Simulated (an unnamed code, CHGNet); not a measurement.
For BiOCl (P4/nmm, No. 129), the machine-learned potential CHGNet-r²SCAN (trained on r²SCAN data) gives:

| Property | Result |
|---|---|
| equilibrium lattice constant a | 3.952 Å |
| lattice parameter c | 7.250 Å |

Question: What does r²SCAN (plane waves, PAW; the unnamed code) give for the same quantities?

Answer: 
- lattice constant a: 3.894 Å (decreases by 1.5 %)
- lattice parameter c: 7.580 Å (goes up by 4.6 %)

Changes are worked out from the printed values.

Unless a cell is named, each level is at its own relaxed cell (CHGNet-r²SCAN 18.87, r²SCAN 19.15 Å³/atom).

Levels without +SOC leave out spin–orbit coupling, which shifts energies and cells of such heavy elements.

The unnamed code's density-functional and Hartree–Fock values are scalar-relativistic unless marked +SOC, with PAW data made under PBE.
